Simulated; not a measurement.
**bcc V**

All values below come from PBE (plane waves, PAW).

Numerical settings: plane-wave cutoff 500 eV, 18×18×1 k mesh (along the axes of the cell as run), Fermi–Dirac smearing 0.1 eV, scalar-relativistic PAW data made under PBE.

Cell: relaxed at this level.

```
Quantity                             Result
--------------------------------  ---------
surface energy of the (111) face  2.71 J/m²
work function of the (111) face     3.82 eV
```

The slab of 18 atoms is relaxed and unreconstructed.

Computed values are for the static lattice.

Computing time: about 25 core-minutes (a rough figure).
